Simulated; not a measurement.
Born–Oppenheimer molecular dynamics of C2H5ClNOP (11 atoms, charge 0, multiplicity 1). It starts at the highest image of a converged band. Of that band: Neighbouring images differ by up to 1.4 eV, so the band resolves the path poorly. A vibrational analysis at the climbing image gives one clearly imaginary mode, 1170i cm⁻¹: a first-order saddle point.

Computed with an electronic-structure code, RKS PBE-D4/def2-SVP.

* ensemble: NVE (velocity Verlet)
* time step: 0.5 fs
* steps asked: 200
* starting velocities drawn for: 100 K
* seed: 8730

Frames 5 fs apart, positions in Å, forces in eV/Å.

Velocities at 30.0 fs (Å/ps):

```
O 3.69 1.20 -0.04
P -3.69 -0.50 -0.11
N 8.15 1.23 8.22
C 3.29 -2.48 1.49
C 0.93 2.55 2.73
Cl -0.76 0.02 -1.02
H -8.20 -22.50 -6.95
H -72.57 11.56 -104.04
H -3.09 -14.12 -20.07
H -5.87 8.35 -12.90
H 7.98 -5.45 19.14
```

```xyz
11
Properties=species:S:1:pos:R:3:forces:R:3 time_fs=30.0 energy_less_start_eV=-0.992 T=952
O 1.378 -2.923 -0.040 0.00 0.42 0.20
P 0.325 -2.133 1.043 0.20 0.19 -0.70
N 0.283 -0.574 0.276 0.69 2.65 -1.28
C -0.612 0.482 0.399 0.55 -2.30 0.70
C -0.456 1.724 -0.306 -0.06 -0.35 -0.44
Cl -1.724 1.819 -1.711 -0.08 0.16 -0.23
H 1.234 -2.592 -0.950 -0.10 -0.26 0.08
H 1.105 -0.178 -0.370 -1.42 -1.55 1.40
H -1.558 0.203 0.901 0.12 0.34 0.01
H -0.675 2.602 0.293 -0.15 0.62 0.29
H 0.525 1.823 -0.796 0.24 0.08 -0.03
11
Properties=species:S:1:pos:R:3:forces:R:3 time_fs=35.0 energy_less_start_eV=-0.723 T=721
O 1.396 -2.914 -0.037 -0.30 0.37 0.46
P 0.309 -2.135 1.039 0.79 0.19 -1.10
N 0.325 -0.546 0.300 -1.11 0.65 -1.59
C -0.593 0.453 0.414 -0.53 0.40 0.68
C -0.453 1.732 -0.296 0.05 -0.20 0.14
Cl -1.727 1.819 -1.716 0.26 0.01 -0.11
H 1.179 -2.732 -0.974 -0.13 -0.18 0.12
H 0.668 -0.317 -0.675 1.21 -0.98 0.98
H -1.570 0.175 0.827 -0.08 0.26 0.59
H -0.711 2.679 0.256 0.20 -0.71 -0.07
H 0.584 1.814 -0.713 -0.35 0.19 -0.11
11
Properties=species:S:1:pos:R:3:forces:R:3 time_fs=40.0 energy_less_start_eV=-0.431 T=470
O 1.409 -2.900 -0.029 -0.45 0.34 0.11
P 0.298 -2.135 1.028 0.85 0.31 -0.72
N 0.351 -0.507 0.299 -1.05 -2.48 -1.27
C -0.585 0.430 0.442 -1.03 2.69 -0.11
C -0.449 1.733 -0.284 -0.22 -1.38 -0.05
Cl -1.729 1.820 -1.723 0.49 -0.11 0.09
H 1.096 -2.919 -0.961 0.00 -0.17 0.35
H 0.449 -0.684 -0.748 1.24 0.51 0.90
H -1.580 0.209 0.878 0.40 0.07 0.51
H -0.721 2.652 0.236 -0.18 0.17 0.58
H 0.584 1.844 -0.663 -0.04 0.05 -0.39
11
Properties=species:S:1:pos:R:3:forces:R:3 time_fs=45.0 energy_less_start_eV=-0.508 T=536
O 1.416 -2.880 -0.019 -0.22 0.12 -0.26
P 0.293 -2.133 1.010 0.44 0.33 0.15
N 0.357 -0.507 0.281 -2.13 -2.15 0.53
C -0.591 0.454 0.467 1.04 0.70 -0.88
C -0.450 1.712 -0.272 -0.66 0.37 0.29
Cl -1.728 1.819 -1.729 0.42 -0.11 0.19
H 1.010 -3.146 -0.875 0.09 -0.10 0.33
H 0.525 -0.933 -0.661 0.75 1.37 -0.33
H -1.511 0.261 1.051 0.37 0.01 0.26
H -0.754 2.615 0.316 0.10 -0.37 -0.17
H 0.561 1.884 -0.695 -0.18 -0.17 -0.11
11
Properties=species:S:1:pos:R:3:forces:R:3 time_fs=50.0 energy_less_start_eV=-0.911 T=883
O 1.419 -2.859 -0.014 -0.01 -0.26 -0.74
P 0.292 -2.129 0.994 -0.18 0.28 0.88
N 0.326 -0.542 0.268 -2.03 -1.34 -0.08
C -0.580 0.490 0.478 1.92 -2.05 0.01
C -0.463 1.696 -0.256 -0.45 1.04 -0.43
Cl -1.724 1.819 -1.734 0.10 -0.06 0.07
H 0.952 -3.388 -0.706 0.29 0.22 0.36
H 0.793 -0.872 -0.625 -0.07 1.71 0.32
H -1.346 0.321 1.273 0.44 0.14 -0.38
H -0.778 2.535 0.380 0.00 0.44 -0.16
H 0.505 1.889 -0.753 -0.01 -0.10 0.15
11
Properties=species:S:1:pos:R:3:forces:R:3 time_fs=55.0 energy_less_start_eV=-1.249 T=1173
O 1.422 -2.841 -0.018 0.17 -0.45 -0.35
P 0.290 -2.122 0.984 -0.26 -0.36 0.68
N 0.265 -0.596 0.255 0.57 1.37 -1.91
C -0.533 0.491 0.489 1.04 -1.63 1.05
C -0.486 1.699 -0.247 -0.16 0.76 -0.40
Cl -1.720 1.817 -1.738 -0.11 -0.08 0.05
H 0.957 -3.588 -0.462 0.32 0.29 0.04
H 1.018 -0.479 -0.535 -1.57 -0.33 1.27
H -1.101 0.407 1.428 -0.41 0.02 -0.21
H -0.796 2.536 0.403 0.12 0.23 -0.28
H 0.454 1.877 -0.786 0.30 0.19 0.06
11
Properties=species:S:1:pos:R:3:forces:R:3 time_fs=60.0 energy_less_start_eV=-0.598 T=615
O 1.427 -2.831 -0.028 0.03 -0.57 0.02
P 0.286 -2.119 0.979 -0.02 -0.69 0.38
N 0.208 -0.631 0.214 0.76 1.26 -0.44
C -0.469 0.466 0.521 -2.09 2.09 1.85
C -0.509 1.716 -0.247 1.03 -0.34 -0.39
Cl -1.716 1.815 -1.742 -0.09 -0.20 0.26
H 1.038 -3.718 -0.205 0.37 0.26 -0.16
H 0.984 -0.128 -0.237 0.85 -1.50 -1.37
H -0.938 0.496 1.521 -0.69 -0.22 -0.27
H -0.791 2.592 0.371 0.09 -0.22 -0.10
H 0.452 1.900 -0.796 -0.24 0.14 0.23
11
Properties=species:S:1:pos:R:3:forces:R:3 time_fs=65.0 energy_less_start_eV=-0.485 T=517
O 1.433 -2.828 -0.038 -0.07 -0.47 0.26
P 0.282 -2.120 0.978 -0.02 -0.49 -0.09
N 0.167 -0.643 0.165 1.65 1.39 0.44
C -0.441 0.476 0.584 -1.76 2.69 -0.09
C -0.516 1.725 -0.254 0.60 -0.94 0.34
Cl -1.712 1.812 -1.744 -0.03 -0.30 0.34
H 1.207 -3.785 0.017 0.29 0.27 -0.24
H 1.035 -0.141 -0.186 -0.31 -1.68 -1.05
H -0.934 0.534 1.563 -0.54 -0.41 -0.01
H -0.773 2.619 0.327 -0.21 0.00 0.32
H 0.426 1.955 -0.769 0.40 -0.06 -0.23
11
Properties=species:S:1:pos:R:3:forces:R:3 time_fs=70.0 energy_less_start_eV=-0.904 T=876
O 1.439 -2.833 -0.044 -0.02 -0.08 0.27
P 0.278 -2.125 0.975 -0.34 -0.07 -0.43
N 0.150 -0.632 0.126 0.54 0.82 2.45
C -0.445 0.534 0.646 0.39 -0.22 -2.28
C -0.509 1.720 -0.254 0.57 0.55 0.91
Cl -1.709 1.807 -1.744 -0.04 -0.36 0.27
H 1.440 -3.789 0.181 0.05 0.26 -0.19
H 1.052 -0.503 -0.396 -0.93 0.16 -0.54
H -1.048 0.480 1.580 0.09 -0.23 -0.52
H -0.792 2.627 0.337 0.00 -0.38 -0.17
H 0.454 1.989 -0.769 -0.29 -0.44 0.23
11
Properties=species:S:1:pos:R:3:forces:R:3 time_fs=75.0 energy_less_start_eV=-0.725 T=724
O 1.443 -2.838 -0.046 -0.11 0.15 0.04
P 0.271 -2.130 0.970 -0.33 0.49 -0.25
N 0.146 -0.611 0.123 0.80 -1.07 1.67
C -0.444 0.590 0.665 1.03 -2.45 -2.78
C -0.492 1.722 -0.238 -0.41 0.31 0.58
Cl -1.706 1.799 -1.742 -0.06 -0.35 0.13
H 1.687 -3.726 0.300 -0.19 0.34 -0.12
H 0.837 -0.824 -0.696 -1.36 1.75 0.94
H -1.151 0.378 1.494 0.24 0.24 -0.22
H -0.823 2.588 0.333 -0.05 0.61 0.17
H 0.453 1.938 -0.739 0.43 -0.01 -0.17
11
Properties=species:S:1:pos:R:3:forces:R:3 time_fs=80.0 energy_less_start_eV=-0.846 T=827
O 1.446 -2.842 -0.048 -0.46 0.34 -0.11
P 0.262 -2.133 0.962 0.36 0.34 -0.23
N 0.152 -0.602 0.151 -0.39 -0.35 1.09
C -0.425 0.598 0.632 -0.17 -3.11 -1.05
C -0.480 1.734 -0.212 0.27 1.35 -0.41
Cl -1.704 1.789 -1.739 -0.03 -0.31 0.07
H 1.892 -3.593 0.395 -0.26 0.17 0.07
H 0.354 -0.788 -0.852 0.51 0.97 0.14
H -1.204 0.330 1.364 0.14 0.63 0.54
H -0.845 2.636 0.342 0.45 -0.32 -0.26
H 0.504 1.877 -0.725 -0.42 0.29 0.15
11
Properties=species:S:1:pos:R:3:forces:R:3 time_fs=85.0 energy_less_start_eV=-0.574 T=593
O 1.442 -2.841 -0.051 -0.40 0.04 0.07
P 0.255 -2.132 0.953 0.52 -0.17 -0.19
N 0.152 -0.600 0.191 -0.29 -0.14 -2.47
C -0.412 0.552 0.579 -2.39 0.57 1.72
C -0.463 1.766 -0.193 0.47 -0.91 -1.06
Cl -1.702 1.777 -1.735 0.11 -0.21 0.16
H 2.031 -3.407 0.498 -0.31 0.27 -0.09
H -0.016 -0.535 -0.883 1.58 -0.66 1.14
H -1.209 0.419 1.346 0.55 0.39 0.54
H -0.789 2.659 0.326 -0.11 0.35 0.51
H 0.499 1.885 -0.699 0.27 0.47 -0.33
```

Of the whole run (100 fs, mean temperature of the second half 769 K): The conserved energy stayed within 0.16 meV per atom of its start (net change -0.022 meV per atom), so the integration is sound. The kinetic energy rose, since the run started high on the potential surface and went downhill. A run of 0.1 ps of so small a system gives no equilibrium averages. The orbitals stay closed-shell, which can raise the energy where a bond breaks towards radicals; this wasn't checked here.

Time of the run: 6.1 min on 2 threads of Intel(R) Xeon(R) Platinum 8488C (Sapphire Rapids) (shared host), peak memory 0.27 GiB.
